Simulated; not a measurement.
# C₅H₇N: geometry at several levels

The task, for C₅H₇N: geometry at several levels.

Program: an electronic-structure code. Level of theory: the levels named in each step. These are calculated values, not measurements.

## 1. Starting point

Bond lengths: C1–C2 1.319 Å, C2–C3 1.497 Å, C3–C4 1.540 Å, C4–C5 1.440 Å, C5–N6 1.143 Å, C1–H7 1.076 Å, C1–H8 1.079 Å, C2–H9 1.082 Å, C3–H10 1.094 Å, C3–H11 1.092 Å, C4–H12 1.094 Å, C4–H13 1.094 Å. Angles (14 of 19 angles, heavy atoms first): C1–C2–C3 124.2°, C2–C3–C4 111.1°, C3–C4–C5 111.0°, C4–C5–N6 179.0°, C1–C2–H9 120.7°, C3–C2–H9 115.1°, C2–C1–H7 122.0°, C2–C1–H8 121.8°, C2–C3–H10 109.4°, C2–C3–H11 110.1°, C4–C3–H10 108.8°, C4–C3–H11 108.9°, C3–C4–H12 110.0°, C3–C4–H13 110.2°.

As a file:

```xyz
13

C    -2.5290    0.1040    0.6715
C    -1.4002    0.0340   -0.0073
C    -0.3799   -1.0481    0.1658
C     0.9714   -0.4694    0.6242
C     1.5272    0.4027   -0.3780
N     1.9568    1.0869   -1.1867
H    -3.2375    0.8999    0.5190
H    -2.7971   -0.6393    1.4055
H    -1.1466    0.7917   -0.7376
H    -0.2367   -1.5670   -0.7866
H    -0.7240   -1.7735    0.9056
H     0.8404    0.1006    1.5485
H     1.6849   -1.2772    0.8106
```

## 2. A rough first relaxation, PBE-D4/def2-SVP

This run stands in another session on the same molecule. It ended at:

```xyz
13

C    -2.5726    0.1113    0.6783
C    -1.4269    0.0235   -0.0180
C    -0.3840   -1.0422    0.1718
C     0.9927   -0.4802    0.6063
C     1.5829    0.4306   -0.3756
N     2.0319    1.1540   -1.1801
H    -3.2975    0.9195    0.4937
H    -2.8366   -0.6284    1.4537
H    -1.2021    0.7854   -0.7873
H    -0.2450   -1.6066   -0.7765
H    -0.7150   -1.7734    0.9379
H     0.8934    0.0637    1.5699
H     1.7082   -1.3118    0.7805
```

## 3. Relaxation, HF/STO-3G

Input file input.yaml:

```yaml
crystal:
  periodic: [false, false, false]
  atoms:
    - { symbol: C, position_ang: [-2.57259925, 0.1113428, 0.67834529] }
    - { symbol: C, position_ang: [-1.42692963, 0.02350167, -0.01798972] }
    - { symbol: C, position_ang: [-0.3840093, -1.04222432, 0.17179158] }
    - { symbol: C, position_ang: [0.99271868, -0.48022667, 0.60632729] }
    - { symbol: C, position_ang: [1.5829321, 0.43064582, -0.37557761] }
    - { symbol: "N", position_ang: [2.03192308, 1.15398464, -1.18006947] }
    - { symbol: H, position_ang: [-3.29752163, 0.91953835, 0.49373594] }
    - { symbol: H, position_ang: [-2.83658536, -0.62839331, 1.45366449] }
    - { symbol: H, position_ang: [-1.20205227, 0.78538671, -0.78733155] }
    - { symbol: H, position_ang: [-0.24503564, -1.6066419, -0.77652155] }
    - { symbol: H, position_ang: [-0.7149839, -1.77336876, 0.9378977] }
    - { symbol: H, position_ang: [0.89335996, 0.06365269, 1.56988423] }
    - { symbol: H, position_ang: [1.70821316, -1.31184772, 0.78049337] }
basis:
  gaussian: { orbitals: STO-3G }
hamiltonian:
  xc: hf
relax:
  f_tol: 0.004
  max_steps: 150
```

On the command line:

```bash
$ dft run input.yaml --threads 4 --pin off --max-ram 10240MiB --backend cpu --events-out ev --progress --plain --runs-dir out
```

The log of the run, cut to the lines that bear on the results:

```text
Warning: RAYON_NUM_THREADS=4 ignored (pool sized by the plan → 4); use --threads N
[...]
Functional definition: HF
[...]
562 factors; integrals over basis functions are off by at most 1.4e-5 eV
[...]
mean field -6660.78690840 eV, -244.7794040403 hartree, gradient 3.9e-5 eV, S^2 0.000000; 0 other end points of the search recorded, 0 dependent functions left out
[...]
reference -6660.78690840 eV, -244.7794040403 hartree; 22, 22 occupied and 15, 15 virtual orbitals, 562 factors
relax step   1: F+E_penalty+E_count = -6660.78690840 eV  Δ(F+E_penalty+E_count) = +0.000e0 eV  max|allowed force component| = 2.773e0 eV/Å  Δτ_max = 0.0000 Å  (33 SCF iters, accepted)
[...]
relax step   3: F+E_penalty+E_count = -6660.95321851 eV  Δ(F+E_penalty+E_count) = -3.680e-3 eV  max|allowed force component| = 2.284e-1 eV/Å  Δτ_max = 0.0519 Å  (28 SCF iters, accepted)
[...]
relax step   5: F+E_penalty+E_count = -6660.95797446 eV  Δ(F+E_penalty+E_count) = -4.207e-4 eV  max|allowed force component| = 3.661e-2 eV/Å  Δτ_max = 0.0040 Å  (30 SCF iters, accepted)
[...]
relax step   7: F+E_penalty+E_count = -6660.95813825 eV  Δ(F+E_penalty+E_count) = -6.073e-5 eV  max|allowed force component| = 1.501e-2 eV/Å  Δτ_max = 0.0051 Å  (30 SCF iters, accepted)
[...]
relax step   9: F+E_penalty+E_count = -6660.95815746 eV  Δ(F+E_penalty+E_count) = +5.394e-6 eV  max|allowed force component| = 2.857e-2 eV/Å  Δτ_max = 0.0009 Å  (31 SCF iters, rejected (line search))
[...]
562 factors; integrals over basis functions are off by at most 1.4e-5 eV
mean field -6660.95816796 eV, -244.7856977129 hartree, gradient 9.6e-6 eV, S^2 0.000000; 1 other end points of the search recorded, 0 dependent functions left out
[...]
reference -6660.95816796 eV, -244.7856977129 hartree; 22, 22 occupied and 15, 15 virtual orbitals, 562 factors
Total energy: -6660.95816796 eV, -244.7856977129 hartree
Atom 0 at    -2.554951     0.105465     0.671183 Å, force    -0.000828     0.001420    -0.000728 eV/Å
Atom 1 at    -1.441058     0.035585    -0.011323 Å, force     0.000972    -0.001243     0.000799 eV/Å
Atom 2 at    -0.387123    -1.049806     0.170755 Å, force    -0.001194     0.000358    -0.000392 eV/Å
Atom 3 at     0.987931    -0.481657     0.620980 Å, force     0.000679     0.000102    -0.000710 eV/Å
Atom 4 at     1.585650     0.435401    -0.393159 Å, force    -0.001104    -0.000465    -0.000643 eV/Å
Atom 5 at     2.045613     1.141629    -1.182085 Å, force     0.000812    -0.000476     0.001059 eV/Å
Atom 6 at    -3.277806     0.892590     0.506144 Å, force     0.000726    -0.000198    -0.000347 eV/Å
Atom 7 at    -2.812340    -0.619587     1.431640 Å, force     0.000302    -0.000555     0.001006 eV/Å
Atom 8 at    -1.214354     0.779176    -0.767699 Å, force    -0.000704     0.000234     0.000496 eV/Å
Atom 9 at    -0.249886    -1.591726    -0.765107 Å, force     0.000581     0.000086     0.000115 eV/Å
Atom 10 at    -0.717666    -1.763490     0.922178 Å, force     0.000297    -0.000231    -0.000558 eV/Å
Atom 11 at     0.879845     0.064385     1.558934 Å, force    -0.000380     0.000195    -0.000456 eV/Å
Atom 12 at     1.685575    -1.302613     0.792209 Å, force    -0.000160     0.000773     0.000359 eV/Å
Dipole moment:    -0.278706    -0.413198     0.423286 e Å
```

Run time: 5.6 s. Hardware: 4 threads of Arm Neoverse N1, shared host; peak memory 0.091 GiB.

Step by step:

| step | energy from step 1 (eV) | largest force component (eV/Å) |
| --- | --- | --- |
| 1 | 0.0000 | 2.7735 |
| 2 | -0.1626 | 0.8106 |
| 3 | -0.1663 | 0.2284 |
| 4 | -0.1706 | 0.1251 |
| 5 | -0.1711 | 0.0366 |
| 6 | -0.1712 | 0.0286 |
| 7 | -0.1712 | 0.0150 |
| 8 | -0.1713 | 0.0113 |
| 9 | -0.1712 | 0.0286 |
| 10 | -0.1713 | 0.0014 |

Step 1 is the start. Step 9 was tried and not accepted.

Before: Bond lengths: C1–C2 1.344 Å, C2–C3 1.503 Å, C3–C4 1.549 Å, C4–C5 1.464 Å, C5–N6 1.171 Å, C1–H7 1.101 Å, C1–H8 1.104 Å, C2–H9 1.106 Å, C3–H10 1.112 Å, C3–H11 1.110 Å, C4–H12 1.111 Å, C4–H13 1.111 Å. Angles (14 of 19 angles, heavy atoms first): C1–C2–C3 124.9°, C2–C3–C4 113.3°, C3–C4–C5 113.3°, C4–C5–N6 178.5°, C1–C2–H9 119.3°, C3–C2–H9 115.8°, C2–C1–H7 121.5°, C2–C1–H8 121.6°, C2–C3–H10 109.8°, C2–C3–H11 110.3°, C4–C3–H10 108.2°, C4–C3–H11 108.1°, C3–C4–H12 110.0°, C3–C4–H13 110.2°.

After: Bond lengths: C1–C2 1.308 Å, C2–C3 1.524 Å, C3–C4 1.554 Å, C4–C5 1.492 Å, C5–N6 1.154 Å, C1–H7 1.081 Å, C1–H8 1.082 Å, C2–H9 1.085 Å, C3–H10 1.090 Å, C3–H11 1.088 Å, C4–H12 1.091 Å, C4–H13 1.091 Å. Angles (14 of 19 angles, heavy atoms first): C1–C2–C3 124.4°, C2–C3–C4 112.7°, C3–C4–C5 112.5°, C4–C5–N6 179.7°, C1–C2–H9 120.3°, C3–C2–H9 115.3°, C2–C1–H7 121.9°, C2–C1–H8 122.2°, C2–C3–H10 109.8°, C2–C3–H11 109.9°, C4–C3–H10 108.6°, C4–C3–H11 108.0°, C3–C4–H12 110.1°, C3–C4–H13 109.6°.

## 4. Relaxation, HF/6-31G*

input.yaml: that of step 3 with these lines changed.

```diff
@@ -17,3 +17,3 @@
 basis:
-  gaussian: { orbitals: STO-3G }
+  gaussian: { orbitals: "6-31G*" }
 hamiltonian:
```

On the command line:

```bash
$ dft run input.yaml --threads 4 --pin off --max-ram 10240MiB --backend cpu --events-out ev --progress --plain --runs-dir out
```

The log of the run, cut to the lines that bear on the results:

```text
Warning: RAYON_NUM_THREADS=4 ignored (pool sized by the plan → 4); use --threads N
[...]
Functional definition: HF
[...]
1215 factors; integrals over basis functions are off by at most 3.4e-4 eV
[...]
mean field -6743.84595592 eV, -247.8317677372 hartree, gradient 1.9e-5 eV, S^2 0.000000; 0 other end points of the search recorded, 0 dependent functions left out
[...]
reference -6743.84595592 eV, -247.8317677372 hartree; 22, 22 occupied and 82, 82 virtual orbitals, 1215 factors
relax step   1: F+E_penalty+E_count = -6743.84595592 eV  Δ(F+E_penalty+E_count) = +0.000e0 eV  max|allowed force component| = 3.560e0 eV/Å  Δτ_max = 0.0000 Å  (38 SCF iters, accepted)
[...]
relax step   3: F+E_penalty+E_count = -6744.05172074 eV  Δ(F+E_penalty+E_count) = -9.082e-3 eV  max|allowed force component| = 1.418e-1 eV/Å  Δτ_max = 0.0204 Å  (36 SCF iters, accepted)
[...]
Atom 3 at     0.978960    -0.478336     0.615838 Å, force    -0.000662    -0.000699     0.000545 eV/Å
Atom 4 at     1.581124     0.423149    -0.382240 Å, force     0.001150     0.000796    -0.000247 eV/Å
Atom 5 at     2.035115     1.113245    -1.161040 Å, force    -0.000837    -0.000569     0.000192 eV/Å
Atom 6 at    -3.266910     0.886050     0.506661 Å, force     0.000222    -0.000356    -0.000325 eV/Å
Atom 7 at    -2.800572    -0.620225     1.435010 Å, force     0.000222    -0.000601    -0.000048 eV/Å
Atom 8 at    -1.224128     0.775687    -0.766920 Å, force    -0.000569    -0.000070    -0.000388 eV/Å
Atom 9 at    -0.246748    -1.579842    -0.765069 Å, force     0.000481     0.000294     0.000356 eV/Å
Atom 10 at    -0.711728    -1.752318     0.910633 Å, force    -0.000071    -0.000034    -0.000149 eV/Å
Atom 11 at     0.873502     0.070170     1.544411 Å, force    -0.000045    -0.000186    -0.000113 eV/Å
Atom 12 at     1.676137    -1.289887     0.790334 Å, force     0.000392     0.000107     0.000163 eV/Å
Dipole moment:    -0.381712    -0.522708     0.544261 e Å
```

It took 15 s on 4 threads of Arm Neoverse N1, shared host; peak memory 0.21 GiB.

Step by step:

```csv
step,E - E(step 1) (eV),largest force component (eV/Å)
1,0.0000,3.5599
2,-0.1967,0.7882
3,-0.2058,0.1418
4,-0.1921,0.5232
5,-0.2066,0.0936
6,-0.2070,0.0158
7,-0.2071,0.0174
8,-0.2071,0.0124
9,-0.2071,0.0055
10,-0.2071,0.0022
```

Step 1 is the start. Step 4 was tried and not accepted.

Before: Bond lengths: C1–C2 1.344 Å, C2–C3 1.503 Å, C3–C4 1.549 Å, C4–C5 1.464 Å, C5–N6 1.171 Å, C1–H7 1.101 Å, C1–H8 1.104 Å, C2–H9 1.106 Å, C3–H10 1.112 Å, C3–H11 1.110 Å, C4–H12 1.111 Å, C4–H13 1.111 Å. Angles (14 of 19 angles, heavy atoms first): C1–C2–C3 124.9°, C2–C3–C4 113.3°, C3–C4–C5 113.3°, C4–C5–N6 178.5°, C1–C2–H9 119.3°, C3–C2–H9 115.8°, C2–C1–H7 121.5°, C2–C1–H8 121.6°, C2–C3–H10 109.8°, C2–C3–H11 110.3°, C4–C3–H10 108.2°, C4–C3–H11 108.1°, C3–C4–H12 110.0°, C3–C4–H13 110.2°.

After: Bond lengths: C1–C2 1.318 Å, C2–C3 1.505 Å, C3–C4 1.540 Å, C4–C5 1.474 Å, C5–N6 1.135 Å, C1–H7 1.075 Å, C1–H8 1.077 Å, C2–H9 1.078 Å, C3–H10 1.086 Å, C3–H11 1.085 Å, C4–H12 1.084 Å, C4–H13 1.084 Å. Angles (14 of 19 angles, heavy atoms first): C1–C2–C3 124.5°, C2–C3–C4 113.2°, C3–C4–C5 112.6°, C4–C5–N6 179.3°, C1–C2–H9 119.4°, C3–C2–H9 116.1°, C2–C1–H7 121.5°, C2–C1–H8 122.0°, C2–C3–H10 109.9°, C2–C3–H11 109.9°, C4–C3–H10 108.6°, C4–C3–H11 107.8°, C3–C4–H12 110.4°, C3–C4–H13 110.2°.

## 5. Relaxation, LDA/def2-SVP

input.yaml: that of step 4 with these lines changed.

```diff
@@ -17,5 +17,5 @@
 basis:
-  gaussian: { orbitals: "6-31G*" }
+  gaussian: { orbitals: def2-SVP }
 hamiltonian:
-  xc: hf
+  xc: lda
 relax:
```

On the command line:

```bash
$ dft run input.yaml --threads 4 --pin off --max-ram 10240MiB --backend cpu --events-out ev --progress --plain --runs-dir out
```

The log of the run, cut to the lines that bear on the results:

```text
Warning: RAYON_NUM_THREADS=4 ignored (pool sized by the plan → 4); use --threads N
[...]
Functional definition: SPW92
[...]
1368 factors; their error is unknown
[...]
mean field -6721.02838240 eV, -246.9932373766 hartree, gradient 4.0e-5 eV, S^2 0.000000; 0 other end points of the search recorded, 0 dependent functions left out
[...]
reference -6721.02841348 eV, -246.9932385187 hartree; 22, 22 occupied and 97, 97 virtual orbitals, 1368 factors
relax step   1: F+E_penalty+E_count = -6721.02838240 eV  Δ(F+E_penalty+E_count) = +0.000e0 eV  max|allowed force component| = 5.670e-1 eV/Å  Δτ_max = 0.0000 Å  (31 SCF iters, accepted)
[...]
relax step   3: F+E_penalty+E_count = -6721.04954622 eV  Δ(F+E_penalty+E_count) = -1.711e-3 eV  max|allowed force component| = 6.358e-2 eV/Å  Δτ_max = 0.0325 Å  (33 SCF iters, accepted)
[...]
Atom 3 at     0.985851    -0.487570     0.601706 Å, force     0.000443    -0.001176     0.001181 eV/Å
Atom 4 at     1.531418     0.429549    -0.375962 Å, force    -0.000771     0.000098    -0.001248 eV/Å
Atom 5 at     1.940037     1.165121    -1.182779 Å, force     0.000628    -0.000384     0.000616 eV/Å
Atom 6 at    -3.268843     0.929498     0.468300 Å, force     0.000711     0.001508     0.000606 eV/Å
Atom 7 at    -2.835169    -0.646094     1.410787 Å, force    -0.000631     0.000205     0.001070 eV/Å
Atom 8 at    -1.135123     0.803477    -0.755377 Å, force    -0.000384     0.000128     0.000719 eV/Å
Atom 9 at    -0.254242    -1.620299    -0.752317 Å, force    -0.000502     0.000556     0.000328 eV/Å
Atom 10 at    -0.724691    -1.759633     0.968657 Å, force    -0.000114     0.000196    -0.000274 eV/Å
Atom 11 at     0.904189     0.048154     1.575352 Å, force    -0.000049     0.000004    -0.000990 eV/Å
Atom 12 at     1.715151    -1.315048     0.754178 Å, force    -0.000254     0.000783     0.000178 eV/Å
Dipole moment:    -0.296777    -0.505446     0.492489 e Å
```

Wall time 14 s (4 threads of Arm Neoverse N1, shared host); peak memory 0.15 GiB.

The steps of the relaxation:

```
step  energy from step 1 (eV)  largest force component (eV/Å)
   1                   0.0000                          0.5671
   2                  -0.0195                          0.2570
   3                  -0.0212                          0.0636
   4                  -0.0219                          0.0326
   5                  -0.0221                          0.0150
   6                  -0.0221                          0.0097
   7                  -0.0222                          0.0090
   8                   0.1708                          2.8292
   9                  -0.0222                          0.0053
  10                  -0.0223                          0.0031
```

Step 1 is the start. Step 8 was tried and not accepted.

Before: Bond lengths: C1–C2 1.344 Å, C2–C3 1.503 Å, C3–C4 1.549 Å, C4–C5 1.464 Å, C5–N6 1.171 Å, C1–H7 1.101 Å, C1–H8 1.104 Å, C2–H9 1.106 Å, C3–H10 1.112 Å, C3–H11 1.110 Å, C4–H12 1.111 Å, C4–H13 1.111 Å. Angles (14 of 19 angles, heavy atoms first): C1–C2–C3 124.9°, C2–C3–C4 113.3°, C3–C4–C5 113.3°, C4–C5–N6 178.5°, C1–C2–H9 119.3°, C3–C2–H9 115.8°, C2–C1–H7 121.5°, C2–C1–H8 121.6°, C2–C3–H10 109.8°, C2–C3–H11 110.3°, C4–C3–H10 108.2°, C4–C3–H11 108.1°, C3–C4–H12 110.0°, C3–C4–H13 110.2°.

After: Bond lengths: C1–C2 1.336 Å, C2–C3 1.486 Å, C3–C4 1.530 Å, C4–C5 1.447 Å, C5–N6 1.166 Å, C1–H7 1.103 Å, C1–H8 1.106 Å, C2–H9 1.110 Å, C3–H10 1.116 Å, C3–H11 1.112 Å, C4–H12 1.114 Å, C4–H13 1.113 Å. Angles (14 of 19 angles, heavy atoms first): C1–C2–C3 124.8°, C2–C3–C4 112.7°, C3–C4–C5 112.6°, C4–C5–N6 178.2°, C1–C2–H9 119.6°, C3–C2–H9 115.6°, C2–C1–H7 121.7°, C2–C1–H8 121.1°, C2–C3–H10 109.8°, C2–C3–H11 110.3°, C4–C3–H10 108.2°, C4–C3–H11 108.8°, C3–C4–H12 110.0°, C3–C4–H13 110.7°.

## 6. Relaxation, PBE-D4/def2-SVP

input.yaml: that of step 5 with these lines changed.

```diff
@@ -19,3 +19,4 @@
 hamiltonian:
-  xc: lda
+  xc: pbe
+  dispersion: d4
 relax:
```

On the command line:

```bash
$ dft run input.yaml --threads 4 --pin off --max-ram 10240MiB --backend cpu --events-out ev --progress --plain --runs-dir out
```

The log of the run, cut to the lines that bear on the results:

```text
Warning: RAYON_NUM_THREADS=4 ignored (pool sized by the plan → 4); use --threads N
[...]
Functional definition: PBE
[...]
1368 factors; their error is unknown
[...]
mean field -6774.11603644 eV, -248.9441726785 hartree, gradient 4.0e-5 eV, S^2 0.000000; 0 other end points of the search recorded, 0 dependent functions left out
[...]
reference -6774.11606980 eV, -248.9441739045 hartree; 22, 22 occupied and 97, 97 virtual orbitals, 1368 factors
relax step   1: F+E_penalty+E_count = -6774.36666075 eV  Δ(F+E_penalty+E_count) = +0.000e0 eV  max|allowed force component| = 2.092e-2 eV/Å  Δτ_max = 0.0000 Å  (31 SCF iters, accepted)
[...]
relax step   5: F+E_penalty+E_count = -6774.36675483 eV  Δ(F+E_penalty+E_count) = -1.984e-5 eV  max|allowed force component| = 3.295e-3 eV/Å  Δτ_max = 0.0038 Å  (34 SCF iters, accepted)
[...]
Atom 3 at     0.993871    -0.482626     0.606992 Å, force    -0.002157    -0.000819    -0.000140 eV/Å
Atom 4 at     1.579412     0.433514    -0.372667 Å, force     0.002202     0.001597    -0.000614 eV/Å
Atom 5 at     2.020752     1.162309    -1.176521 Å, force    -0.001124    -0.000559     0.000703 eV/Å
Atom 6 at    -3.296828     0.920080     0.488908 Å, force    -0.000424     0.000837     0.000186 eV/Å
Atom 7 at    -2.831188    -0.623348     1.455094 Å, force    -0.001236     0.000788     0.001005 eV/Å
Atom 8 at    -1.200192     0.782284    -0.792765 Å, force     0.000291     0.000468     0.000479 eV/Å
Atom 9 at    -0.245453    -1.610743    -0.772852 Å, force    -0.000338    -0.000043     0.000781 eV/Å
Atom 10 at    -0.717539    -1.770809     0.941707 Å, force    -0.000035     0.000268     0.000532 eV/Å
Atom 11 at     0.897967     0.055854     1.574011 Å, force     0.000142    -0.000264    -0.000141 eV/Å
Atom 12 at     1.709720    -1.315349     0.773827 Å, force     0.000651    -0.000031    -0.000358 eV/Å
Dipole moment:    -0.319718    -0.491862     0.480295 e Å
```

It took 13 s on 4 threads of Arm Neoverse N1, shared host; peak memory 0.16 GiB.

The steps of the relaxation:

```
step  E - E(step 1) (eV)  largest force component (eV/Å)
   1              0.0000                          0.0209
   2              0.0000                          0.0220
   3             -0.0001                          0.0070
   4             -0.0001                          0.0051
   5             -0.0001                          0.0033
   6             -0.0001                          0.0022
```

Step 1 is the start.

Before: Bond lengths: C1–C2 1.344 Å, C2–C3 1.503 Å, C3–C4 1.549 Å, C4–C5 1.464 Å, C5–N6 1.171 Å, C1–H7 1.101 Å, C1–H8 1.104 Å, C2–H9 1.106 Å, C3–H10 1.112 Å, C3–H11 1.110 Å, C4–H12 1.111 Å, C4–H13 1.111 Å. Angles (14 of 19 angles, heavy atoms first): C1–C2–C3 124.9°, C2–C3–C4 113.3°, C3–C4–C5 113.3°, C4–C5–N6 178.5°, C1–C2–H9 119.3°, C3–C2–H9 115.8°, C2–C1–H7 121.5°, C2–C1–H8 121.6°, C2–C3–H10 109.8°, C2–C3–H11 110.3°, C4–C3–H10 108.2°, C4–C3–H11 108.1°, C3–C4–H12 110.0°, C3–C4–H13 110.2°.

After: Bond lengths: C1–C2 1.344 Å, C2–C3 1.503 Å, C3–C4 1.550 Å, C4–C5 1.464 Å, C5–N6 1.171 Å, C1–H7 1.101 Å, C1–H8 1.103 Å, C2–H9 1.106 Å, C3–H10 1.112 Å, C3–H11 1.109 Å, C4–H12 1.111 Å, C4–H13 1.111 Å. Angles (14 of 19 angles, heavy atoms first): C1–C2–C3 124.8°, C2–C3–C4 113.3°, C3–C4–C5 113.3°, C4–C5–N6 178.3°, C1–C2–H9 119.3°, C3–C2–H9 115.8°, C2–C1–H7 121.5°, C2–C1–H8 121.5°, C2–C3–H10 109.8°, C2–C3–H11 110.3°, C4–C3–H10 108.1°, C4–C3–H11 108.1°, C3–C4–H12 110.0°, C3–C4–H13 110.1°.

## 7. Geometries side by side

| level | C1–C2 (Å) | C2–C3 (Å) | C3–C4 (Å) | rotational constants (MHz) | dipole (D) | CPU time |
| --- | --- | --- | --- | --- | --- | --- |
| HF/STO-3G | 1.3082 | 1.5238 | 1.5544 | 8245.9, 1906, 1663.2 | 3.14 | 19 s |
| HF/6-31G* | 1.3182 | 1.5051 | 1.5403 | 8464.4, 1925.6, 1686.1 | 4.06 | 53 s |
| LDA/def2-SVP | 1.3356 | 1.4863 | 1.5303 | 8128.6, 1988.1, 1713.5 | 3.68 | 49 s |
| PBE-D4/def2-SVP | 1.3437 | 1.5031 | 1.5495 | 8154.1, 1913.7, 1665.6 | 3.64 | 49 s |

Constants are for the commonest isotopes at the equilibrium geometry; times are CPU times of the relaxations.

## 8. Results

| quantity | value |
| --- | --- |
| C1–C2 at PBE-D4/def2-SVP | 1.344 Å |
| C2–C3 at PBE-D4/def2-SVP | 1.503 Å |
| C3–C4 at PBE-D4/def2-SVP | 1.550 Å |

**Reading.** The C1–C2 distance spreads over 0.035 Å, from HF/STO-3G (shortest) to PBE-D4/def2-SVP.
